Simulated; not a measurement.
Input file:

```yaml
crystal:
  periodic: [false, false, false]
  atoms:
    - {symbol: Si, position_ang: [0.000000, 0.029417, 1.651888]}
    - {symbol: N, position_ang: [0.000000, 0.044475, 0.058599]}
    - {symbol: Si, position_ang: [0.000000, -0.093113, -1.594364]}
    - {symbol: H, position_ang: [0.000000, 1.156800, -2.417164]}
basis:
  gaussian: {orbitals: cc-pVDZ}
total_charge: 1
magnetization: {spin_polarized: false, initial_magnetization: 3}
correlation: {method: mp2, electrons: outside_noble_gas}
scf: {lower_state_search: off}
```

```sh
$ dft run in.yaml --threads 1 --pin off --events-out ev --progress --plain --max-ram 2393MiB
```

Output:

```
these checks for a lower state are left out or cut short: stability, starts, cluster_reference, orbital_swaps, neighbouring_geometries, increment
548 factors; integrals over basis functions are off by at most 1.3e-3 eV
mean field evaluation 1: about -17199.4880 eV, gradient 6.0e1 eV
mean field evaluation 2: about -17199.4949 eV, gradient 6.0e1 eV
mean field evaluation 4: about -17209.0301 eV, gradient 1.4e1 eV
mean field evaluation 8: about -17210.6984 eV, gradient 1.7e0 eV
mean field evaluation 16: about -17210.7566 eV, gradient 8.8e-6 eV
mean field -17210.75662438 eV, -632.4836400760 hartree, gradient 8.8e-6 eV, S^2 3.750000; 0 other end points of the search recorded, 0 dependent functions left out
11 core orbitals not correlated: weight in the atoms' cores, before any rotation towards them, 1.000 or more for the frozen orbitals, at most 0.000 for the correlated occupied ones
reference -17210.75662438 eV, -632.4836400760 hartree; 8, 5 occupied and 36, 39 virtual orbitals, 548 factors
second order -7.45314966 eV of doubles, -0.08684641 eV of singles
Total energy: -17218.29662045 eV, -632.7607298208 hartree
Checks for a lower state left out: stability, starts, cluster_reference, orbital_swaps, neighbouring_geometries, increment
```

Ran on 1 thread of Arm Neoverse N1, shared host: 0.66 s wall, 0.18 GiB peak host memory.
